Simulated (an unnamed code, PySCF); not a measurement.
## Zinc-blende BP: smallest direct gap on the k points sampled by level of theory

No measured gap is used here.

```
level (code)                               value (eV)  cell (Å³/atom)
----------------------------------------  -----------  --------------
LDA (unnamed code)                                     3.38           11.68
PBE (unnamed code)                                     3.40           11.68
revPBE (unnamed code)                                  3.38           11.92
PBE-D4 (unnamed code)                                  3.44           11.42
PBEsol-D3(BJ) (unnamed code)                           3.41           11.30
rVV10 (unnamed code)                                   3.45           11.89
r²SCAN (unnamed code)                                   [?]           11.68
r²SCAN-D4 (unnamed code)                                [?]           11.55
dielectric-dependent PBE hybrid (unnamed code)         4.09           11.68
Hartree–Fock (unnamed code)                             [?]           11.68
evGW@PBE (PySCF)                          4.61 ± 0.05           11.68
G0W0@PBE0 (PySCF)                                 [?]           11.68
```

**Question.** Some entries are withheld; supply them.

**Answer.** 
- r²SCAN (unnamed code), value (eV): 3.60
- r²SCAN-D4 (unnamed code), value (eV): 3.62
- Hartree–Fock (unnamed code), value (eV): 10.70
- G0W0@PBE0 (PySCF), value (eV): 4.86 ± 0.02

At these levels the smallest gap is indirect and lower: LDA 1.18, PBE 1.24, revPBE 1.28, PBE-D4 1.21, PBEsol-D3(BJ) 1.08, rVV10 1.39, r²SCAN 1.41, r²SCAN-D4 1.40, dielectric-dependent PBE hybrid 1.84, Hartree–Fock 7.83, evGW@PBE 2.17, G0W0@PBE0 2.45 eV. Computed values are for a static lattice.  The dielectric-dependent PBE hybrid took an exact-exchange fraction of 0.109 (1/ε∞ as computed). A ± on a computed value is a rough bar: the spread of its extrapolation, a floor set from checks against published values, or a statistical error. Values are at the measured cell; revPBE at the level's own relaxed cell; PBE-D4 at the level's own equilibrium cell; PBEsol-D3(BJ) at the level's own relaxed cell; rVV10 at the level's own equilibrium cell; r²SCAN-D4 at the level's own relaxed cell. Cutoffs and k meshes differ between the levels. The unnamed code's density-functional and Hartree–Fock values are scalar-relativistic unless marked +SOC, with PAW data made under PBE.
